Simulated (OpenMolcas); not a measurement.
**C4H4 (1-buten-3-yne): HF/def2-SVP (RICD fitting, fitting threshold 0.001)**

What is the vertical singlet–triplet gap of C4H4 (1-buten-3-yne) at HF/def2-SVP (RICD fitting, fitting threshold 0.001)? 

Program for the calculation: OpenMolcas 26.06.

## 1. The structure to begin with

The species is C4H4 (8 atoms), meant as a singlet with charge 0. SMILES: `C#CC=C`. Geometry: relaxed at PBE0-D4/def2-TZVP.

Bond lengths: C1–C2 1.203 Å, C2–C3 1.418 Å, C3–C4 1.332 Å, C1–H5 1.064 Å, C3–H6 1.087 Å, C4–H7 1.083 Å, C4–H8 1.083 Å. Angles: C1–C2–C3 178.4°, C2–C3–C4 124.2°, C2–C1–H5 179.5°, C2–C3–H6 116.0°, C4–C3–H6 119.8°, C3–C4–H7 120.7°, C3–C4–H8 121.4°, H7–C4–H8 117.8°.

## 2. Energy and forces at HF/def2-SVP (RICD fitting, fitting threshold 0.001)

Input file job.inp:

```
* C4H4 Hartree-Fock
>>> EXPORT MOLCAS_PRINT=2

&GATEWAY
  BasLib=$CurrDir
  Coord
  8
  bohr
  C     -2.06246599     2.98614522    -1.69005766
  C     -0.65074609     1.57981104    -0.59545270
  C      1.05316327    -0.01885947     0.71607392
  C      0.84589811    -2.52516543     0.82000886
  H     -3.32075903     4.21633803    -2.66334221
  H      2.60729293     0.91791557     1.67866261
  H      2.21026147    -3.64579192     1.85433155
  H     -0.68264467    -3.51037415    -0.12020548
  Basis=def2-SVP
  Group=NoSym
  RICD
  CDThreshold=0.001

&SEWARD

&SCF
  PrOrbitals=1 1

&ALASKA
```

The basis set def2-SVP is read from a file made from the Basis Set Exchange's data (not shown).

Command:

```sh
export MOLCAS_MEM=1860
pymolcas job.inp > job.log
```

Output:

```text
--- Start Module: gateway ---
[...]
--- Stop Module: gateway /rc=_RC_ALL_IS_WELL_ ---
[...]
      Basis functions           76
[...]
--- Start Module: scf ---
[...]
       Convergence after  12 Iterations
[...]
::    Total SCF energy                               -153.5960551427
[...]
      Total spin, S                                     0.0000000000
[...]
      Total electronic charge=   28.000000
      Total            charge=   -0.000000
[...]
      Dipole Moment (debye):
      Origin of the operator (angstrom)=   -0.0910    0.2260   -0.0838
                   X=  1.9029E-01               Y= -4.1142E-01               Z=  1.6925E-01           Total=  4.8386E-01
      Quadrupole Moment (debye*angstrom):
[...]
--- Stop Module: scf /rc=_RC_ALL_IS_WELL_ ---
[...]
--- Start Module: alaska ---
[...]
 *              Molecular gradients               *
 **************************************************
  Irreducible representation: a
 ------------------------------------------------------------------------------------------
                              X                       Y                       Z
 ------------------------------------------------------------------------------------------
  C1               -1.33087100976264E-02    1.37853168329132E-02   -1.03726474092891E-02
  C2                2.49251614907307E-02   -2.48145242767204E-02    1.93179024535439E-02
  C3               -1.26308827047250E-02    1.74900695561462E-02   -1.02704843565200E-02
  C4               -4.31204465381585E-04   -7.15107786666636E-03    4.03265683564857E-04
  H5                4.42133148811141E-04   -5.20052722908559E-04    3.52378390610308E-04
  H6                1.15444089234451E-03    1.09246972802168E-03    6.82776764354243E-04
  H7                5.70319450370782E-04   -8.43871823326126E-05    3.88228683404490E-04
  H8               -7.21257714521695E-04    2.02185931577503E-04   -5.01420209657599E-04
[...]
--- Stop Module: alaska /rc=_RC_ALL_IS_WELL_ ---
[...]
```

Wall time 3.3 s (1 thread of Arm Neoverse V1, shared host); peak memory 0.093 GiB.

## 3. The triplet at the same level

Input file job.inp:

```
* C4H4 Hartree-Fock
>>> EXPORT MOLCAS_PRINT=2
&gateway
baslib
$CurrDir
coord
8
bohr
C     -2.06246599     2.98614522    -1.69005766
C     -0.65074609     1.57981104    -0.59545270
C      1.05316327    -0.01885947     0.71607392
C      0.84589811    -2.52516543     0.82000886
H     -3.32075903     4.21633803    -2.66334221
H      2.60729293     0.91791557     1.67866261
H      2.21026147    -3.64579192     1.85433155
H     -0.68264467    -3.51037415    -0.12020548
basis
def2-SVP
group
NoSym
ricd
cdthreshold
0.001
&seward
&scf
uhf
spin
3
prorbitals
1 1
&alaska
```

The basis set def2-SVP is read from a file made from the Basis Set Exchange's data (not shown).

Command:

```sh
export MOLCAS_MEM=1860
pymolcas job.inp > job.log
```

Output:

```text
--- Start Module: gateway ---
[...]
--- Stop Module: gateway /rc=_RC_ALL_IS_WELL_ ---
[...]
      Basis functions           76
[...]
--- Start Module: scf ---
[...]
       Convergence after  23 Iterations
[...]
::    Total SCF energy                               -153.4936078342
[...]
      Total spin, S                                     1.0550320278
[...]
      Total electronic charge=   28.000000
      Total            charge=   -0.000000
[...]
      Dipole Moment (debye):
      Origin of the operator (angstrom)=   -0.0910    0.2260   -0.0838
                   X=  1.5936E-01               Y= -1.6141E-01               Z=  1.2386E-01           Total=  2.5844E-01
      Quadrupole Moment (debye*angstrom):
[...]
--- Stop Module: scf /rc=_RC_ALL_IS_WELL_ ---
[...]
--- Start Module: alaska ---
[...]
 *              Molecular gradients               *
 **************************************************
  Irreducible representation: a
 ------------------------------------------------------------------------------------------
                              X                       Y                       Z
 ------------------------------------------------------------------------------------------
  C1                2.85734609873929E-02   -2.60028870774711E-02    2.19140765875903E-02
  C2               -5.25727032289769E-02    4.55054925907468E-02   -4.00898796979230E-02
  C3                4.23308833075353E-03   -2.17572465893640E-01    2.40960302132724E-02
  C4                1.71544289712742E-02    1.97852584573027E-01   -7.66764627671757E-03
  H5                3.10908962582790E-04   -3.75246214808111E-04    2.47756736278859E-04
  H6                2.43094973534408E-03   -7.01202786242083E-04    1.71376014920721E-03
  H7                2.27775252347007E-03    6.17786312705260E-04    1.48744661441591E-03
  H8               -2.40788628189659E-03    6.75938495744433E-04   -1.70154432609659E-03
[...]
--- Stop Module: alaska /rc=_RC_ALL_IS_WELL_ ---
[...]
```

It took 6 s on 1 thread of Arm Neoverse V1, shared host; peak memory 0.093 GiB.

## 4. Outcome

Level: HF/def2-SVP (RICD fitting, fitting threshold 0.001).

| quantity | value |
| --- | --- |
| singlet: total energy | -153.59606 Eh |
| singlet: dipole moment | 0.48 D |
| singlet: HOMO energy | -9.41 eV |
| singlet: LUMO energy | 3.07 eV |
| singlet: HOMO–LUMO gap | 12.48 eV |
| singlet: largest force on an atom | 2.063 eV/Å |
| triplet: total energy | -153.49361 Eh |
| triplet: dipole moment | 0.26 D |
| triplet: HOMO energy (highest over α and β) | -6.86 eV |
| triplet: LUMO energy (lowest over α and β) | 0.67 eV |
| triplet: ⟨S²⟩ | 2.168 |
| triplet: largest force on an atom | 11.259 eV/Å |
| vertical energy of the triplet above the singlet | 2.788 eV |

At this shape the triplet lies 2.79 eV (269 kJ/mol) above the singlet. The largest force (singlet) is 2.06 eV/Å: the shape isn't a stationary point for this species at this level. Mulliken charges (singlet) run from -0.31 on C1 to +0.17 on C2. ⟨S²⟩ (triplet) is 2.17 where a pure triplet has 2.00: the reference is spin-contaminated. Mulliken charges (triplet) run from -0.30 on C1 to +0.14 on C2; they depend strongly on the basis.
